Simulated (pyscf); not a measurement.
Structures and frequencies: ωB97X-D3(BJ)/def2-SVP in PySCF. MP2 and CC: frozen core, UHF for open shells. ΔMP2 is the change of the MP2 total energy from the triple- to the quadruple-zeta basis.

**Question.** What is the homolytic dissociation enthalpy (298 K, CCSD(T)/def2-TZVPP + ΔMP2(QZVPP)) of the Hf–N bond of `[NH2][Hf](=[O])[OH]`, to NH₂• + [O=Hf–OH]•?

**Answer.** Hf–N to NH₂• + [O=Hf–OH]•: 400.0 kJ/mol. The radicals are drawn with the spin at the cut bond; how far it spreads was not checked. Other isomers of [O=Hf–OH]• were not searched in full and may lie lower. The CCSD(T) − MP2 part came from the unnamed code, without density fitting, on the same reference. The frozen core leaves the outer d or s,p core shells of the metals and heavy elements correlated in the MP2 and CC values, and def2-TZVPP describes them poorly, which can shift differences by a few kcal/mol. Open-shell species with a d-block atom are single-reference here; other states, and whether the spin sits on metal or ligand, were not checked. Elements past Kr carry the def2 core potentials, without spin-orbit coupling.
